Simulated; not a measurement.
One start relaxed at several levels (unnamed code in def2-TZVP; correlated levels with the program's default frozen cores; PBE unrestricted, r2SCAN unrestricted, B3LYP (VWN5) unrestricted, PBE0 unrestricted, CCSD(T) unrestricted): [H3Si]+, multiplicity 1.

```xyz
4

Si    -0.0199    -0.0170    -0.0107
H     -0.6194     1.3453     0.0001
H      1.4606    -0.1371    -0.0099
H     -0.8213    -1.1911     0.0205
```
Charge +1, spin multiplicity 1.

CCSD(T) started from a stationary point reached with PBE0/def2-TZVP. Bonds are judged by distance (1.2 times the sum of covalent radii, 1.32 for bridging hydrogen, 1.5 where pieces are held stiffly; atoms across a flat four-ring of two O, N, S or halogen bridges, and doubly bridged s-block atoms, are not joined).

| level | first stationary point | lowering from it (kcal/mol) | final structure | point group | Si–H bonds (Å) | lowest mode (cm⁻¹) | rough cost (core-s, shared machine) |
|---|---|---|---|---|---|---|---|
| PBE | minimum | 0.0 | same bonds | D3h | 1.483 | 807 | 8 |
| r2SCAN | minimum | 0.0 | same bonds | D3h | 1.470 | 836 | 10 |
| B3LYP (VWN5) | minimum | 0.0 | same bonds | D3h | 1.468 | 840 | 6 |
| PBE0 | minimum | 0.0 | same bonds | D3h | 1.472 | 836 | 10 |
| CCSD(T) | minimum | 0.0 | same bonds | D3h | … | … | 30 (from a pre-relaxed start) |

Estimate the withheld CCSD(T) entries.


- CCSD(T), Si–H bonds (Å): 1.466
- CCSD(T), lowest mode (cm⁻¹): 848

No other multiplicity that converged ends lower.
PBE, r2SCAN, B3LYP (VWN5), PBE0: At the end point <S²> = 0.00.
CCSD(T): At the end point <S²> of the reference = 0.00.
